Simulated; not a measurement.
A nudged elastic band was laid between two geometries of C₃H₂F₂O (8 atoms, charge 0, multiplicity 1).

All numbers below come from an electronic-structure code, UKS PBE-D4/STO-3G.

```
movable images  : 9
climbing image  : yes
spring          : 5.0 eV/Å²
optimiser       : quadratic models (default)
start path      : through a guess of the saddle point
force threshold : 0.05 eV/Å
iteration limit : 60
end points      : relaxed
```

First end point:

```xyz
8
Properties=species:S:1:pos:R:3
F 0.656 -1.891 0.511
C 0.703 -0.520 0.312
F 1.985 -0.059 0.572
C -0.111 0.111 -0.873
C -0.935 0.677 0.052
O -0.356 0.216 1.284
H -0.020 0.082 -1.965
H -1.831 1.327 0.052
```

Last end point:

```xyz
8
Properties=species:S:1:pos:R:3
F 0.653 -1.710 0.618
C 0.496 -0.397 0.203
F 1.568 0.351 0.697
C -0.162 -0.018 -1.105
C -1.313 0.633 -0.660
O -0.855 0.196 0.938
H 0.231 -0.202 -2.112
H -0.524 1.090 1.366
```

Question: What changes between the two ends?

Answer: Bonds broken: C5–H8. Bonds formed: O6–H8.

Question: Give the energies along the band, and the barrier.

Answer: The run converged. The highest image is number 6 of 0 to 10, 3.88 eV above the first end and 1.00 eV above the last; the last end lies 2.88 eV above the first. Neighbouring images differ by up to 1.4 eV, so the band resolves the path poorly. A vibrational analysis at the climbing image gives one clearly imaginary mode, 1374i cm⁻¹: a first-order saddle point. The orbitals stay closed-shell, which can raise the energy where a bond breaks towards radicals; this wasn't checked here. Limits of this set-up: minimal basis.

```tsv
image	path coordinate (Å)	energy (eV)	C5–H8 (Å)	O6–H8 (Å)
0	0.00	0.00	1.11	2.22
1	0.30	0.06	1.11	2.20
2	0.60	0.27	1.10	2.14
3	0.90	0.80	1.09	1.99
4	1.20	1.89	1.10	1.76
5	1.50	3.24	1.16	1.50
6	1.80	3.88	1.34	1.23
7	2.06	3.56	1.61	1.08
8	2.32	3.12	1.90	1.04
9	2.57	2.92	2.12	1.04
10	2.83	2.88	2.22	1.04
```

Question: What is the geometry of the highest image?

Answer: 
```xyz
8
Properties=species:S:1:pos:R:3
F 0.663 -1.817 0.579
C 0.544 -0.465 0.284
F 1.696 0.196 0.695
C -0.135 0.038 -1.009
C -1.219 0.654 -0.416
O -0.748 0.080 1.103
H 0.232 0.016 -2.045
H -0.941 1.243 0.755
```

Run time: 2 min on 1 thread of Intel(R) Xeon(R) 6975P-C (Granite Rapids) (shared host), peak memory 0.14 GiB.
